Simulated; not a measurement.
How the band gap of rock-salt SrS moves with the method

No measured value is used here.

```json
[
 {"level (code)": "LDA+SOC", "value (eV)": "2.20 (indirect)", "cell (Å³/atom)": "26.87"},
 {"level (code)": "BLYP", "value (eV)": "2.56", "cell (Å³/atom)": "26.87"},
 {"level (code)": "RPBE", "value (eV)": "2.59", "cell (Å³/atom)": "26.87"},
 {"level (code)": "r²SCAN+SOC", "value (eV)": "2.83 (indirect)", "cell (Å³/atom)": "26.87"},
 {"level (code)": "PBE0", "value (eV)": "___", "cell (Å³/atom)": "27.45"},
 {"level (code)": "r²SCAN0", "value (eV)": "4.36", "cell (Å³/atom)": "26.87"},
 {"level (code)": "Hartree–Fock", "value (eV)": "___", "cell (Å³/atom)": "29.98"}
]
```

### Question
Complete the blanks.

### Answer

- PBE0, value (eV): 4.15
- Hartree–Fock, value (eV): 9.76

Computed values are for a static lattice. Spin–orbit coupling is included only where a level's name says +SOC; with heavier elements it mostly lowers gaps and can invert bands.  Values are at a fixed cell, not relaxed at this level and not confirmed as the measured one; PBE0 at the level's own relaxed cell; Hartree–Fock at the level's own relaxed cell. Cutoffs and k meshes differ between the levels. The program's density-functional and Hartree–Fock values are scalar-relativistic unless marked +SOC, with PAW data made under PBE.
